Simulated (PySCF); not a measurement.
Compound: nitrosyl chloride, ClNO.
SMILES: `O=NCl`

Computed with PBE0-D3(BJ)/def2-SVP geometry optimisation, gas phase in PySCF 2.14.0.

Masses are those of the commonest isotopes; rigid-rotor values at the optimised geometry. 

(1) What are A, B and C (MHz)?

(2) Classify the top.

(3) Give the coordinates in the principal-axis frame, origin at the centre of mass.

(4) Which types of transition are allowed, and where do some lines up to J = 2 fall?

Answers

(1) Ia = 5.66, Ib = 87.29, Ic = 92.95 u·Å²; 505379 MHz·u·Å²/I gives A = 89256, B = 5790, C = 5437 MHz.

(2) A near-prolate asymmetric top. Ray's parameter κ = (2B − A − C)/(A − C) = -0.992; −1 is the prolate and +1 the oblate limit.

(3) The sense of each axis is arbitrary; atoms in the order of the calculation.
| atom | mass (u) | a (Å) | b (Å) | c (Å) |
| --- | --- | --- | --- | --- |
| O1 | 15.995 | -1.569 | 0.327 | 0.000 |
| N2 | 14.003 | -0.824 | -0.523 | 0.000 |
| Cl3 | 34.969 | 1.048 | 0.060 | 0.000 |

(4) The dipole components are |μa| = 1.66 D, |μb| = 0.10 D, |μc| = 0.00 D; the mirror of this Cs structure is the ab plane, so μc vanishes by symmetry and there are no c-type lines. Intensities carry the squares of the components, which stand as 1.00 : 0.00 (a : b). Some lines, for components of 0.1 D or more:

| type | branch | J(Ka,Kc) | MHz | lower level (cm⁻¹) |
| --- | --- | --- | --- | --- |
| a | Q | 1(1,0) ← 1(1,1) | 353 | 3.159 |
| a | Q | 2(1,1) ← 2(1,2) | 1058 | 3.896 |
| a | R | 1(0,1) ← 0(0,0) | 11227 | 0.000 |
| a | R | 2(1,2) ← 1(1,1) | 22101 | 3.159 |
| a | R | 2(0,2) ← 1(0,1) | 22453 | 0.374 |
| a | R | 2(1,1) ← 1(1,0) | 22806 | 3.170 |

No frequency check. Constants of a rigid frame at the computed geometry: no zero-point averaging, no centrifugal distortion. Quadrupole hyperfine structure (14N, 35Cl) is left out.

Time: 3.3 s wall; peak memory 0.26 GiB. Hardware: Arm Neoverse V1, one thread, on a shared host. This is the geometry optimisation.
